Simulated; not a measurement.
Band gap of 1T (CdI2-type) TiSe2 at several levels of theory

No measured value is used here.

```tsv
level (code)	value (eV)	cell (Å³/atom)
LDA+SOC	0.00	21.67
BLYP	0.00	21.67
PBE+SOC	0.00	21.67
RPBE	0.00	21.67
PBE-D3(BJ)	0.00	20.54
HSE06	0.00	21.67
PBE0	___	21.67
```

Problem. What belongs in the gaps?

Solution. 
- PBE0, value (eV): 0.50 (indirect)

Computed values are for a static lattice. Levels without +SOC have no spin–orbit coupling; where heavier elements are present it shifts gaps, mostly down, and can invert bands. A gap of zero means that the bands touch or overlap; how far they overlap is not shown.  PBE-D3(BJ), PBE0: the gap is read on the k mesh or supercell of the run alone and can be too large. Values are at the measured cell (atoms relaxed with PBEsol); PBE-D3(BJ) at the level's own equilibrium cell. Cutoffs and k meshes differ between the levels. The program's density-functional and Hartree–Fock values are scalar-relativistic unless marked +SOC, with PAW data made under PBE.
